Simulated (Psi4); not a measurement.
# O2 (oxygen): U-wB97M-V/6-31G(d) (spherical functions, sweep point 8)

Aim: the vertical electron affinity of O2 (oxygen) at U-wB97M-V/6-31G* (spherical functions, sweep point 8), from 2 runs. 

Program for the calculation: Psi4 1.11.

4 further runs of the same task are left out: 4 set aside as unsound or not needed.

**1. The molecule**

O2 has 2 atoms, charge 0, and is taken as a triplet. As SMILES, `O=O`. The shape is that of a GFN2-xTB optimisation.

Bond lengths: O1–O2 1.210 Å.

**2. A single-point energy at U-wB97M-V/6-31G(d) (spherical functions, sweep point 8)**

File job.dat:

```
memory 1.6 GB

molecule {
  0 3
  O      0.516930    -0.167240     0.266250
  O     -0.516930     0.167240    -0.266250
  units angstrom
  symmetry c1
}

set basis 6-31G*
set reference uks
set puream true
set scf_type pk
set dft_radial_points 250
set dft_spherical_points 1202
set maxiter 150

e = energy("wb97m-v")
```

The run is started by

```
psi4 -i job.dat -o job.out -n 1
```

job.out:

```text
[...]
  Running in c1 symmetry.
[...]
  Nuclear repulsion =   27.987630519836703
[...]
  Multiplicity = 3
[...]
  Nalpha       = 9
  Nbeta        = 7
[...]
    Number of basis functions: 28
[...]
   @UKS iter   1:  -150.25848508055486   -5.34392e-01   7.43766e-03 DIIS/ADIIS
[...]
   @UKS iter   7:  -150.27869596506196   -8.34177e-10   7.45103e-08 DIIS
[...]
   @S^2 Observed:                2.006264470E+00
[...]
    Orbital Energies [Eh]
    ---------------------
    Alpha Occupied:
       1A    -19.508075     2A    -19.508037     3A     -1.430344
       4A     -0.956266     5A     -0.667605     6A     -0.667605
       7A     -0.655032     8A     -0.406022     9A     -0.406022
    Alpha Virtual:
      10A      0.315521    11A      0.858267    12A      0.895966
      13A      0.895966    14A      0.966198    15A      0.997834
      16A      1.014320    17A      1.014320    18A      1.529535
      19A      1.595084    20A      1.595084    21A      1.625857
      22A      1.625857    23A      2.010391    24A      2.010392
      25A      2.561683    26A      2.652012    27A      2.652012
[...]
  @UKS Final Energy:  -150.27869596506196
   => Energetics <=
    Nuclear Repulsion Energy =             27.9876305198367028
    One-Electron Energy =                -261.5940069590598114
    Two-Electron Energy =                  95.6862865000621952
    DFT Exchange-Correlation Energy =     -12.4263650108964381
    Empirical Dispersion Energy =           0.0000000000000000
    VV10 Nonlocal Energy =                  0.0677589849954166
    Total Energy =                       -150.2786959650619281
[...]
 Multipole Moments:
 ------------------------------------------------------------------------------------
     Multipole            Electronic (a.u.)      Nuclear  (a.u.)        Total (a.u.)
 ------------------------------------------------------------------------------------
 L = 1.  Multiply by 2.5417464519 to convert [e a0] to [Debye]
 Dipole X            :         -0.0000000            0.0000000           -0.0000000
 Dipole Y            :         -0.0000000            0.0000000           -0.0000000
 Dipole Z            :         -0.0000000            0.0000000           -0.0000000
 Magnitude           :                                                    0.0000000
[...]
```

Run time: 17 s. Hardware: 1 thread of Intel Xeon Platinum 8488C (Sapphire Rapids), shared host; peak memory 1.3 GiB.

**3. The doublet anion, same level**

File o2.in:

```
memory 1.6 GB

molecule {
  -1 2
  O      0.516930    -0.167240     0.266250
  O     -0.516930     0.167240    -0.266250
  symmetry c1
}

set {
  basis                6-31G*
  reference            uks
  puream               true
  scf_type             pk
  dft_radial_points    250
  dft_spherical_points 1202
  maxiter              150
}

result, w = energy("wb97m-v", return_wfn=True)
```

The run is started by

```
psi4 o2.in o2.out -n 1
```

o2.out:

```text
[...]
  Running in c1 symmetry.
[...]
  Nuclear repulsion =   27.987630519836703
[...]
  Multiplicity = 2
[...]
  Nalpha       = 9
  Nbeta        = 8
[...]
    Number of basis functions: 28
[...]
   @UKS iter   1:  -150.15376764984632   -4.29674e-01   1.56144e-02 ADIIS/DIIS
[...]
   @UKS iter   7:  -150.23323510480580   -5.30443e-09   2.49819e-07 DIIS
[...]
   @S^2 Observed:                7.521600197E-01
[...]
    Orbital Energies [Eh]
    ---------------------
    Alpha Occupied:
       1A    -19.011197     2A    -19.011166     3A     -0.959000
       4A     -0.499392     5A     -0.225510     6A     -0.208055
       7A     -0.192228     8A      0.040908     9A      0.075726
    Alpha Virtual:
      10A      0.743162    11A      1.239438    12A      1.286729
      13A      1.313608    14A      1.340440    15A      1.389826
      16A      1.405966    17A      1.414601    18A      1.921668
      19A      2.019136    20A      2.047356    21A      2.063279
      22A      2.063518    23A      2.449256    24A      2.449537
      25A      3.007302    26A      3.068052    27A      3.096746
[...]
  @UKS Final Energy:  -150.23323510480580
   => Energetics <=
    Nuclear Repulsion Energy =             27.9876305198367028
    One-Electron Energy =                -268.7143655644700857
    Two-Electron Energy =                 103.1032890958668702
    DFT Exchange-Correlation Energy =     -12.6808651597908000
    Empirical Dispersion Energy =           0.0000000000000000
    VV10 Nonlocal Energy =                  0.0710760037515239
    Total Energy =                       -150.2332351048058001
[...]
 Multipole Moments:
 ------------------------------------------------------------------------------------
     Multipole            Electronic (a.u.)      Nuclear  (a.u.)        Total (a.u.)
 ------------------------------------------------------------------------------------
 L = 1.  Multiply by 2.5417464519 to convert [e a0] to [Debye]
 Dipole X            :         -0.0000000            0.0000000           -0.0000000
 Dipole Y            :         -0.0000000            0.0000000           -0.0000000
 Dipole Z            :          0.0000000            0.0000000            0.0000000
 Magnitude           :                                                    0.0000000
[...]
```

Run time: 17 s. Hardware: 1 thread of Intel Xeon Platinum 8488C (Sapphire Rapids), shared host; peak memory 1.3 GiB.

**4. What came out**

At U-wB97M-V/6-31G* (spherical functions, sweep point 8):

| quantity | value |
| --- | --- |
| triplet O2: total energy | -150.27870 Eh |
| triplet O2: dipole moment | 0.00 D |
| triplet O2: HOMO energy (highest over α and β) | -11.05 eV |
| triplet O2: LUMO energy (lowest over α and β) | -0.09 eV |
| triplet O2: ⟨S²⟩ | 2.006 |
| doublet anion: total energy | -150.23324 Eh |
| doublet anion: HOMO energy (highest over α and β) | 2.57 eV |
| doublet anion: LUMO energy (lowest over α and β) | 11.19 eV |
| doublet anion: ⟨S²⟩ | 0.752 |
| vertical electron affinity (to the doublet anion) | -1.237 eV |

The anion lies 1.24 eV (119 kJ/mol) above the neutral: the electron isn't bound at this level, and such a value depends on the basis. Without diffuse functions anions come out too high. The HOMO (doublet anion) lies at positive energy, 2.57 eV; only total energies tell whether the electron is bound.
